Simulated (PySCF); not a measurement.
**doublet [C2HF3]+ at 5 levels**

Aim: a comparison of 5 runs (UHF/3-21G, UB2PLYP/def2-SVPD, UBHLYP/def2-SVPD, UCAM-B3LYP/def2-SVPD, USCS-MP2/def2-SVPD) of doublet [C2HF3]+. 

Program for the calculation: PySCF 2.14.0.

2 further runs of the same task are left out: 2 set aside as unsound or not needed.

## Step 1: Starting point

[C2HF3]+ has 6 atoms, charge +1, and is taken as a doublet. SMILES of the parent species: `FC=C(F)F`. The shape is that of a PBE0-D4/def2-TZVP optimisation. That shape belongs to the parent species and isn't relaxed for this state.

Bond lengths: F1–C2 1.332 Å, C2–C3 1.320 Å, C3–F4 1.308 Å, C3–F5 1.312 Å, C2–H6 1.080 Å. Angles: F1–C2–C3 120.8°, C2–C3–F4 125.2°, C2–C3–F5 122.9°, F4–C3–F5 111.9°, F1–C2–H6 116.4°, C3–C2–H6 122.8°.

## Step 2: The energy at UHF/3-21G (run 1)

Contents of input.xyz:

```xyz
6

F     -0.886000    -0.775600     1.311900
C     -0.353300     0.181600     0.553600
C      0.342700    -0.121300    -0.526600
F      0.577800    -1.334100    -0.955300
F      0.885500     0.787000    -1.303100
H     -0.524600     1.198400     0.873400
```

Contents of calc.py:

```python
from pyscf import gto, scf

mol = gto.Mole()
mol.atom = 'input.xyz'
mol.basis = '3-21g'
mol.verbose = 4
mol.spin = 1
mol.charge = 1
mol.max_memory = 1860
mol.build()

myscf = scf.UHF(mol)
myscf.conv_tol = 1e-10
myscf.kernel()
if not myscf.converged:
    myscf = myscf.newton().run(myscf.mo_coeff, myscf.mo_occ)

e_final = myscf.e_tot
print('Final energy', e_final)
```

The run is started by

```bash
$ OMP_NUM_THREADS=1 python calc.py
```

The program printed:

```text
PySCF version 2.14.0

[... 102 lines left out ...]
converged SCF energy = -372.181210340077  <S^2> = 0.75420974  2S+1 = 2.0042053
Final energy -372.18121034007726
```

Run time: 0.99 s. Hardware: 1 thread of Intel Xeon Platinum 8259CL at 2.50GHz (Skylake/Cascade Lake), shared host; peak memory 0.11 GiB.

## Step 3: A single-point energy at UB2PLYP/def2-SVPD (run 2)

Contents of start.xyz:

```xyz
6
C2HF3
F     -0.886000    -0.775600     1.311900
C     -0.353300     0.181600     0.553600
C      0.342700    -0.121300    -0.526600
F      0.577800    -1.334100    -0.955300
F      0.885500     0.787000    -1.303100
H     -0.524600     1.198400     0.873400
```

Contents of job.py:

```python
from pyscf import gto, dft, mp

mol = gto.M(
    atom='start.xyz',
    verbose=3,
    basis='def2-svpd',
    charge=1,
    max_memory=1860,
    spin=1,
)

ks = dft.UKS(mol)
ks.xc = '0.53*HF + 0.47*B88, 0.73*LYP'
ks.grids.level = 5
ks.conv_tol = 1e-10
ks.kernel()
if not ks.converged:
    ks = ks.newton().run(ks.mo_coeff, ks.mo_occ)

pt = mp.MP2(ks, frozen=5).run()
etot = ks.e_tot + 0.27 * pt.e_corr
print('PT2 part  %.8f' % (0.27 * pt.e_corr))
print('E(%s) = %.9f' % ('B2PLYP', etot))
```

The run is started by

```bash
$ OMP_NUM_THREADS=1 python job.py
```

The program printed:

```text
converged SCF energy = -375.082888660573  <S^2> = 0.75328911  2S+1 = 2.0032864
E(UMP2) = -376.079947776559  E_corr = -0.997059115985786
E(SCS-UMP2) = -376.038703316955  E_corr = -0.955814656381265
PT2 part  -0.26920596
E(B2PLYP) = -375.352094622
```

Wall time 44 s (1 thread of Intel Xeon Platinum 8259CL at 2.50GHz (Skylake/Cascade Lake), shared host); peak memory 0.66 GiB.

## Step 4: A single-point energy at UBHLYP/def2-SVPD (run 3)

Contents of run.py:

```python
from pyscf import gto, dft

mol = gto.M(
    atom='''
F       -0.886000      -0.775600       1.311900
C       -0.353300       0.181600       0.553600
C        0.342700      -0.121300      -0.526600
F        0.577800      -1.334100      -0.955300
F        0.885500       0.787000      -1.303100
H       -0.524600       1.198400       0.873400
''',
    charge=1,
    spin=1,
    verbose=3,
    basis='def2-svpd',
    max_memory=1860,
)

mf = dft.UKS(mol)
mf.xc = 'bhandhlyp'
mf.grids.level = 5
mf.conv_tol = 1e-10
mf.kernel()
if not mf.converged:
    mf = mf.newton().run(mf.mo_coeff, mf.mo_occ)

etot = mf.e_tot
print('E = %.10f Eh' % etot)
```

The run is started by

```bash
$ OMP_NUM_THREADS=1 python run.py
```

The program printed:

```text
WARN: HOMO -0.241470484644798 >= LUMO -0.241470484644799

converged SCF energy = -375.47654763039  <S^2> = 0.75300293  2S+1 = 2.0030007
E = -375.4765476304 Eh
```

Wall time 41 s (1 thread of Intel Xeon Platinum 8259CL at 2.50GHz (Skylake/Cascade Lake), shared host); peak memory 0.66 GiB.

Run 4 isn't shown in full; the table further down has it.

## Step 5: The energy at USCS-MP2/def2-SVPD (run 5)

Contents of run.py:

```python
from pyscf import gto, scf, mp

mol = gto.M(
    atom='''
F   -0.886000  -0.775600   1.311900
C   -0.353300   0.181600   0.553600
C    0.342700  -0.121300  -0.526600
F    0.577800  -1.334100  -0.955300
F    0.885500   0.787000  -1.303100
H   -0.524600   1.198400   0.873400
''',
    max_memory=1860,
    basis='def2-svpd',
    spin=1,
    charge=1,
    verbose=3,
)

mf = scf.UHF(mol)
mf.conv_tol = 1e-10
mf.kernel()
if not mf.converged:
    mf = mf.newton().run(mf.mo_coeff, mf.mo_occ)

pt = mp.MP2(mf, frozen=5).run()
e_final = mf.e_tot + 1.2 * pt.e_corr_os + pt.e_corr_ss / 3
print('E = %.10f Eh' % e_final)
```

The run is started by

```bash
$ OMP_NUM_THREADS=1 python run.py
```

The program printed:

```text
converged SCF energy = -373.941678531363  <S^2> = 0.75562746  2S+1 = 2.0056196
E(UMP2) = -374.752204941189  E_corr = -0.810526409826355
E(SCS-UMP2) = -374.720737331695  E_corr = -0.779058800332873
E = -374.7207373317 Eh
```

It took 8.4 s on 1 thread of Intel Xeon Platinum 8259CL at 2.50GHz (Skylake/Cascade Lake), shared host; peak memory 0.41 GiB.

## Step 6: The series

```tsv
run	level	frozen core orbitals	integration grid	energy (Eh)	HOMO energy (eV)	LUMO energy (eV)	⟨S²⟩	wall time
1	UHF/3-21G	–	–	-372.181210	-20.51	-9.05	0.754	0.99 s
2	UB2PLYP/def2-SVPD	5	5	-375.352095	-18.30	-11.56	0.753	44 s
3	UBHLYP/def2-SVPD	–	5	-375.476548	-18.33	-12.02	0.753	41 s
4	UCAM-B3LYP/def2-SVPD	–	5	-375.534523	-18.21	-11.91	0.752	67 s
5	USCS-MP2/def2-SVPD	5	–	-374.720737	-20.78	-8.56	0.756	8.4 s
```

## Step 7: Outcome

| quantity | value |
| --- | --- |
| run 5: total energy | -374.72074 Eh |
| run 5: HOMO energy (Hartree–Fock orbitals) (highest over α and β) | -20.78 eV |
| run 5: LUMO energy (Hartree–Fock orbitals) (lowest over α and β) | -8.56 eV |
| run 5: correlation energy (5 core orbitals frozen) | -779.1 mEh |
| run 5: ⟨S²⟩ of the reference determinant | 0.756 |

In words: Totals of different functionals can't be ranked against each other. All runs together took 2.7 min, the longest 67 s.
